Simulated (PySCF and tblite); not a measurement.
Results of a calculation; reference values are marked as such.
C₅H₈, numbered as in [CH:1]#[C:2][CH2:3][CH2:4][CH3:5].

The ensemble was built from 60 distance-geometry starts (ETKDG and KDG, MMFF94s, GFN2-xTB) and rests on GFN2-xTB geometries. Free energies are PBE0-D3(BJ)/pcSseg-1 (IEF-PCM, chloroform) single points with GFN2-xTB rigid-rotor and vibrational terms (modes under about 100 cm⁻¹ blended into free rotors). Symmetry numbers and mirror images are counted. Conformers within 3 kcal/mol (GFN2-xTB free energy) were kept, 10 at most. Programs: PySCF with density fitting and tblite.

Torsions listed: C2–C3–C4–C5. Of a mirror pair one member is shown.

```json
{"conformer": "1", "shape": "180°", "symmetry": "Cs", "E(GFN2) kcal/mol": "0.00"}
{"conformer": "2", "shape": "-65°", "symmetry": "C1 (pair)", "E(GFN2) kcal/mol": "0.00"}
```

Question: Which of these conformers is the most populated at 298.15 K, and with what share?

Answer: Conformer 2, about 65 %. The lead over the next is within the error of the method.

Question: Give the DFT energies and free energies relative to the lowest, and all weights.

Answer: 
```json
{"conformer": "1", "shape": "180°", "E(DFT) kcal/mol": "0.00", "G(298.15 K) kcal/mol": "0.38", "weight %": "34.7"}
{"conformer": "2", "shape": "-65°", "E(DFT) kcal/mol": "0.00", "G(298.15 K) kcal/mol": "0.00", "weight %": "65.3"}
```

Question: How does its share change from 150 K to 400 K?

Answer: From 64 % to 66 %; the mixing entropy goes from 2.18 to 2.18 cal/(mol K).

The calculation behind this (13 atoms in its input) needed 41 s (wall time) on one thread of Arm Neoverse V2. The host was shared, so the time is rough.
